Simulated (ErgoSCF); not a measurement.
**BH3O− (SMILES [BH2-]O): a chain of runs**

Wanted: a single-point energy (UKT2/cc-pVDZ), then the energy (UKT2/cc-pVDZ), then the energy (UKT2/cc-pVDZ) of BH3O−. 

Program for the calculation: ErgoSCF 3.8.

## (1) The structure to begin with

The species is BH3O− (5 atoms), meant as a doublet with charge -1. As SMILES, `[BH2-]O`. Geometry: relaxed at GFN2-xTB. This is one conformer, not always the lowest.

Bond lengths: B1–O2 1.527 Å, B1–H3 1.267 Å, B1–H4 1.267 Å, O2–H5 0.963 Å. Angles: B1–O2–H5 108.2°, O2–B1–H3 111.7°, O2–B1–H4 111.8°, H3–B1–H4 109.5°.

## (2) The energy at UKT2/cc-pVDZ (run 1)

Input file geom.xyz:

```xyz
5

B     -0.558550    -0.234200     0.180320
O      0.255120     1.054670     0.280220
H      0.033680    -1.207330     0.735040
H     -0.823360    -0.530130    -1.022660
H      1.093110     0.916990    -0.172930
```

Input file run.inp:

```
set_nthreads("env")
molecule "geom.xyz"
scf.output_mulliken_pop = 1
scf.max_number_of_iterations = 70
scf.convergence_threshold = 1e-06
spin_polarization = 1
tmpdir = "."
charge = -1
scf.use_diagonalization = 1
basis = "cc-pVDZ"
XC.type = "GC2"
run "KT2"
```

The basis set cc-pVDZ is read from a file made from the Basis Set Exchange's data (not shown).

Command:

```console
$ ergo < run.inp
```

The log of the run:

```text
[...]
INDF Weighted mixed functional:
[...]
INSC Energy   1 =        -38.42693855257
[...]
INDE E_LUMO =          0.20615419879
[...]
INSC Energy  26 =       -103.39035462487  ( diff     -0.000000000103370 )
[...]
RESC CONVERGED after  26 iterations.
RESC FINAL ENERGY:       -103.39035462487
RESC FINAL <S2> =          0.75284252462
[...]
INSC SCF: dipole_moment_x [atomic units] =       1.21581394
INSC SCF: dipole_moment_y [atomic units] =       0.11567616
INSC SCF: dipole_moment_z [atomic units] =      -0.54056180
[...]
```

It took 13 s on 1 thread of Arm Neoverse N1, shared host; peak memory 0.26 GiB.

## (3) A single-point energy at UKT2/cc-pVDZ (run 2)

geom.xyz is that of step 2.

Changes to run.inp since step 2:

```diff
@@ -10,3 +10,3 @@
 basis = "cc-pVDZ"
-XC.type = "GC2"
+XC.type = "LMG"
 run "KT2"
```

The basis set cc-pVDZ is read from a file made from the Basis Set Exchange's data (not shown).

Command:

```console
$ ergo < run.inp
```

The log of the run:

```text
[...]
INDF Weighted mixed functional:
[...]
INSC Energy   1 =        -38.42690751298
[...]
INDE E_LUMO =          0.20616342775
[...]
INSC Energy  26 =       -103.39032387784  ( diff     -0.000000000103114 )
[...]
RESC CONVERGED after  26 iterations.
RESC FINAL ENERGY:       -103.39032387784
RESC FINAL <S2> =          0.75284255888
[...]
INSC SCF: dipole_moment_x [atomic units] =       1.21578983
INSC SCF: dipole_moment_y [atomic units] =       0.11574212
INSC SCF: dipole_moment_z [atomic units] =      -0.54052284
[...]
```

It took 12 s on 1 thread of Arm Neoverse N1, shared host; peak memory 0.26 GiB.

## (4) The energy at UKT2/cc-pVDZ (run 3)

geom.xyz is that of step 3.

Changes to run.inp since step 3:

```diff
@@ -10,3 +10,3 @@
 basis = "cc-pVDZ"
-XC.type = "LMG"
+XC.type = "Turbo"
 run "KT2"
```

The basis set cc-pVDZ is read from a file made from the Basis Set Exchange's data (not shown).

Command:

```console
$ ergo < run.inp
```

The log of the run:

```text
[...]
INDF Weighted mixed functional:
[...]
INSC Energy   1 =        -38.42695368528
[...]
INDE E_LUMO =          0.20615373229
[...]
INSC Energy  26 =       -103.39038322191  ( diff     -0.000000000103398 )
[...]
RESC CONVERGED after  26 iterations.
RESC FINAL ENERGY:       -103.39038322191
RESC FINAL <S2> =          0.75284245003
[...]
INSC SCF: dipole_moment_x [atomic units] =       1.21581197
INSC SCF: dipole_moment_y [atomic units] =       0.11567230
INSC SCF: dipole_moment_z [atomic units] =      -0.54056123
[...]
```

It took 12 s on 1 thread of Arm Neoverse N1, shared host; peak memory 0.26 GiB.

## (5) Outcome

| quantity | value |
| --- | --- |
| run 1, UKT2/cc-pVDZ: total energy | -103.39035 Eh |
| run 1, UKT2/cc-pVDZ: ⟨S²⟩ | 0.753 |
| run 2, UKT2/cc-pVDZ: total energy | -103.39032 Eh |
| run 3, UKT2/cc-pVDZ: total energy | -103.39038 Eh |
